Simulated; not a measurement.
```yaml
crystal:
  periodic: [false, false, false]
  atoms:
    - {symbol: C, position_ang: [0.618587, -0.224276, 0.035936]}
    - {symbol: C, position_ang: [-0.510568, 0.196126, -0.076808]}
    - {symbol: S, position_ang: [-1.983882, 0.834846, -0.336656]}
    - {symbol: H, position_ang: [1.471850, 0.042595, -0.548452]}
    - {symbol: H, position_ang: [0.728388, -0.863993, 0.945749]}
basis:
  gaussian: {orbitals: def2-SVPD, fitting: {mean_field: def2-universal-jkfit}}
magnetization: {spin_polarized: true, initial_magnetization: 2}
hamiltonian: {xc: {name: HF}}
relax: {f_tol: 0.0001, max_steps: 2}
output: {forces: true}
```

```sh
$ dft run in.yaml --threads 4 --pin off --events-out ev --progress --plain --max-ram 10444MiB
```

Shortened log:

```
Functional definition: HF
314 factors; integrals over basis functions are off by at most 2.7e-1 eV
mean field evaluation 1: about -12899.4801 eV, gradient 1.5e1 eV
mean field evaluation 2: about -12900.8343 eV, gradient 7.4e0 eV
mean field evaluation 4: about -12901.3053 eV, gradient 9.7e-1 eV
mean field evaluation 8: about -12901.3394 eV, gradient 1.4e-5 eV
mean field -12901.33940700 eV, -474.1154783653 hartree, gradient 1.4e-5 eV, S^2 2.072148; 2 other end points of the search recorded, 0 dependent functions left out
reference -12901.33940700 eV, -474.1154783653 hartree; 16, 14 occupied and 67, 69 virtual orbitals, 314 factors
relax step   1: F+E_penalty+E_count = -12901.33940700 eV  Δ(F+E_penalty+E_count) = +0.000e0 eV  max|allowed force component| = 9.260e0 eV/Å  Δτ_max = 0.0000 Å  (147 SCF iters, accepted)
314 factors; integrals over basis functions are off by at most 2.9e-1 eV
mean field -12901.78730361 eV, -474.1319382621 hartree, gradient 2.5e-5 eV, S^2 2.154843; 0 other end points of the search recorded, 0 dependent functions left out
reference -12901.78730361 eV, -474.1319382621 hartree; 16, 14 occupied and 67, 69 virtual orbitals, 314 factors
relax step   2: F+E_penalty+E_count = -12901.78730361 eV  Δ(F+E_penalty+E_count) = -4.479e-1 eV  max|allowed force component| = 3.376e0 eV/Å  Δτ_max = 0.1965 Å  (50 SCF iters, accepted)
Error: geometry relaxation did not converge after 2 steps: max|allowed force component| = 3.38e0 eV/Å (threshold 1.0e-4). Raise `relax.max_steps` over both its present limit and 2, loosen `relax.f_tol`, or start from a geometry closer to equilibrium. Where this run's directory can be resumed (`checkpoint.write`), a resume goes on for up to `relax.max_steps` more
```

In this input the relaxation is allowed too few steps for its threshold. The run did not converge.

The run that failed lasted 0.9 s of wall time on 4 threads of Arm Neoverse V1. The host was shared, and the program was a development build.
